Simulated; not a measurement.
What each rung costs, and what it gives

Saddle point of CH3FO3, singlet (CH₂O₃ ([O][C]([OH])[OH]) + HF → CH₂O₃ ([O][C]([OH])[OH]) + HF; bonds formed: H1–F7, O5–H6; bonds broken: H1–O2, H6–F7), PBE0-D4/def2-TZVP structure:

```
8
angstrom
H -0.2691 0.3432 -1.4117
O 0.1452 -0.6471 -1.0278
C 0.1971 -0.4626 0.2154
O 0.6436 -1.4450 0.9570
O -0.1600 0.6214 0.7781
H -0.4878 1.2591 -0.0911
F -0.6951 1.4919 -1.3003
H 0.6262 -1.1609 1.8804
```

Barriers are electronic and count from the start structure reached by relaxing down the imaginary mode.

Basis: as named in each row; cores frozen in the correlated methods. B3LYP uses VWN-RPA correlation. Extrapolation: Hartree–Fock as exp(−7.88 √X), correlation as X^−2.97.

Times are rough, for one single point on 4 threads of a shared host (Arm Neoverse V2).

The estimate by CCSD(T) at an estimated basis limit (MP2 extrapolated from triple and quadruple zeta, plus CCSD(T) − MP2 in triple zeta) is 10.63 kcal/mol.

| method | basis | time (s) | barrier (kcal/mol) | method less estimate |
| --- | --- | --- | --- | --- |
| HF | STO-3G | under 1 | 10.66 | 0.03 |
| PBE-D4 | STO-3G | under 1 | -24.52 | -35.15 |
| SPW92 | def2-SVP | under 1 | -2.27 | -12.90 |
| B3LYP-D4 | 6-31G | under 1 | 7.48 | -3.15 |
| PBE-D4 | def2-SVP | under 1 | 3.68 | -6.96 |
| PBE0-D4 | def2-SVP | under 1 | 6.47 | -4.16 |
| SPW92 | def2-TZVPP | under 1 | -0.46 | -11.09 |
| PBE-D4 | def2-TZVPP | 1 | 5.35 | -5.28 |
| BLYP-D4 | def2-TZVPP | 1 | 7.56 | -3.08 |
| BHLYP-D4 | def2-TZVPP | 1 | 11.62 | 0.99 |
| PBE0-D4 | def2-TZVPP | 2 | 7.59 | -3.04 |
| B3LYP-D4 | def2-TZVPP | 2 | 8.95 | -1.68 |
| CAM-B3LYP-D4 | def2-TZVPP | 2 | 8.35 | -2.28 |
| wB97M-V | def2-SVP | 2 | 8.20 | -2.43 |
| CCSD(T) | def2-SVP | 2 | 11.16 | 0.53 |
| r2SCAN-D4 | def2-TZVPP | 2 | 6.35 | -4.28 |
| r2SCAN0-D4 | def2-TZVPP | 3 | 8.11 | -2.52 |
| B2PLYP | def2-TZVPP | 3 | 9.55 | -1.08 |
| PBE-QIDH | def2-TZVPP | 3 | 9.09 | -1.54 |
| RPA on PBE | def2-TZVPP | 3 | 9.46 | -1.17 |
| wB97X-V | def2-TZVPP | 4 | 9.10 | -1.53 |
| B97M-V | def2-TZVPP | 4 | 10.63 | 0.00 |
| wB97M-V | def2-TZVPP | 4 | 9.56 | -1.07 |
| MP2 | def2-QZVPP | 8 | 9.72 | -0.91 |
| CCSD(T) | def2-TZVPP | 50 | 10.22 | -0.41 |

All methods are single points on the PBE0-D4 structures; a negative value means that the method puts the saddle structure below the start.

The T1 diagnostic stays at or below 0.015.

Labels in which every atom is bracketed show which atoms are joined, not bond orders.
